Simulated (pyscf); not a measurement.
`[O]=[CH][CH]=[CH][CH2][CH]=[O]` -> `[CH]1=[CH][O][CH]=[CH]1` + `[CH2]=[O]`, a concerted two-bond exchange (singlet surface; C–C, C–H broken, C–O, C–H formed). Structures and frequencies: ωB97X-D3(BJ)/def2-SVP in PySCF. Energies in kcal/mol from the reactant's lowest minimum found.

Small-basis levels: PySCF, no dispersion term, spherical d functions. AM1 to PM7: differences of heats of formation from MOPAC, which are fitted to 298 K values and so differ in kind from electronic energies by zero-point and thermal terms. GFN2-xTB: tblite. Cost: rough CPU time at the saddle relative to B3LYP/6-31G*, from one job on a shared machine. The BP86 and PBE figures aren't typical: per SCF step, a GGA normally costs no more than a hybrid in the same basis.

| level | barrier | reaction energy | cost |
|---|---|---|---|
| HF/3-21G | 112.8 | +18.0 | 0.06 |
| HF/6-31G* | 114.0 | +19.2 | 0.1 |
| BP86/6-31G* | 75.8 | +12.8 | 3 |
| B3LYP/3-21G | ? | +18.2 | 0.9 |
| PBE/def2-SVP | 75.4 | +13.3 | 2 |
| GFN2-xTB | 80.7 | -1.7 | – |
| AM1 | ? | +29.5 | – |
| PM3 | 110.0 | +19.4 | – |
| PM6 | 108.8 | +22.6 | – |
| ωB97M-D3(BJ)/def2-TZVP | ? | +13.9 | – |

Question: Fill in the missing entries.

Answer: 
- B3LYP/3-21G, barrier: 87.4
- AM1, barrier: 108.0
- ωB97M-D3(BJ)/def2-TZVP, barrier: 90.9

Against the last row the barrier runs from -15.6 (PBE/def2-SVP) to +23.0 kcal/mol (HF/6-31G*). ωB97M-D3(BJ)/def2-TZVP has limits of its own. The same reactants have a lower exit, to H₂C=CH–CH•–CH=O + •HC=O (no saddle counted: cutting one bond costs +68.4 kcal/mol at ωB97M-D3(BJ)/def2-TZVP, against +90.9 kcal/mol here). One saddle was located; it need not be the lowest between these sides.
